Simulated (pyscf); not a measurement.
PySCF, gas phase, ωB97X-D3(BJ)/def2-SVP geometries. Correlated levels are frozen-core, on RHF or UHF. ΔMP2 is the change of the MP2 total energy from the triple- to the quadruple-zeta basis.

Problem. Estimate the classical barrier height and the reaction energy of H₃C–CH₂–B=O -> HB=O + ethylene (H₂C=CH₂) at CCSD(T)/def2-TZVPP + ΔMP2(QZVPP). The step runs on the singlet surface, breaks B–C, C–H and forms B–H; take the reactant's lowest minimum found as zero.

Solution. ΔE‡ = 86.7 kcal/mol, ΔE = +37.1 kcal/mol. Zero-point energy shifts the barrier by -2.9 kcal/mol. It is an elimination, with an imaginary mode of 911i cm⁻¹. On the reactant side the descent stops with the methyl group eclipsed, which is the top of its rotation and not a separate conformer, 2.5 kcal/mol over the lowest minimum found and 83.6 kcal/mol under the saddle at ωB97X-D3(BJ). At the saddle there is also a short B–C contact that neither side keeps. One saddle was located; it need not be the lowest between these sides. The CCSD(T) − MP2 part came from the unnamed code, without density fitting, on the same reference.
